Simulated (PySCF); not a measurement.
Species: C₂H₆NP.
Numbering: `[NH2:1][P:2]1[CH2:3][CH2:4]1` (hydrogens: H5, H6 on N1; H7, H8 on C3; H9, H10 on C4)

Geometry (GFN2-xTB, Å), atoms numbered from 1 in this order:
```xyz
10
C2H6NP angstrom
N      1.639    0.030    0.201
P      0.425   -0.307   -0.986
C     -0.940   -0.710    0.186
C     -0.912    0.727   -0.251
H      2.252    0.777   -0.112
H      2.221   -0.786    0.364
H     -1.744   -1.329   -0.188
H     -0.643   -0.925    1.202
H     -0.593    1.462    0.475
H     -1.697    1.063   -0.914
```

Theory: TDDFT wB97X-D/def2-SVPD, vertical, gas phase, core orbitals frozen in the response in PySCF.

Transition dipole moments from the ground state, in atomic units and in the frame of the coordinates above (overall signs are arbitrary), for the states with f of 0.002 or more among the lowest 7:

```csv
state,E (eV),μx,μy,μz
S1,5.986,0.457,0.072,0.248
S2,6.061,0.003,0.464,-0.143
S3,6.933,0.007,0.229,-0.062
S4,6.937,0.081,0.057,0.223
S5,7.479,-0.476,-0.077,-0.281
S6,7.732,0.010,0.123,-0.051
S7,7.772,-0.787,0.305,0.948
```

Problem. What oscillator strength does each state have?

Solution. f = (2/3) ΔE |μ|² with ΔE in hartree (27.2114 eV).

| state | \|μ\|² (au) | \|μ\| (D) | f |
| --- | --- | --- | --- |
| S1 | 0.275 | 1.33 | 0.040 |
| S2 | 0.236 | 1.23 | 0.035 |
| S3 | 0.056 | 0.60 | 0.010 |
| S4 | 0.060 | 0.62 | 0.010 |
| S5 | 0.312 | 1.42 | 0.057 |
| S6 | 0.018 | 0.34 | 0.003 |
| S7 | 1.611 | 3.23 | 0.307 |

Problem. Label these states by symmetry in Cs.

Solution. From a totally symmetric ground state, an allowed state transforms like the component of the dipole operator along its μ. Polarised normal to the mirror plane, so A″: S2, S3 and S6. Polarised in the mirror plane, so A′: S1, S4, S5 and S7.

Problem. Which bond between heavy atoms lies closest to the direction of the S7 transition dipole?

Solution. P2–C4 and P2–C3, at 28° from it; next N1–P2 at 83°.

Problem. What angle do the transition dipoles of S2 and S4 make?

Solution. |cos θ| = |μa·μb| / (|μa| |μb|) = 0.04, so θ ≈ 87° (taken between 0 and 90°, since the signs are arbitrary).

Problem. What peak molar absorption coefficient would the strongest computed level give as a lone Gaussian band 0.4 eV wide at half height?

Solution. ε(max) = 2.175×10⁸ f / FWHM, with the width in cm⁻¹. S7: 2.175×10⁸ × 0.3068 / 3226 ≈ 21000 L mol⁻¹ cm⁻¹.

One conformer stands for the species.

Without π bonds the low states may be Rydberg-like; a valence basis with one diffuse set may place them up to an eV too high.

Time and hardware: the TDDFT wB97X-D/def2-SVPD run behind this (10 atoms in its input) took 18 s (wall time) on one thread of Arm Neoverse N1, with a peak memory of 0.52 GiB. The host was shared with other jobs.
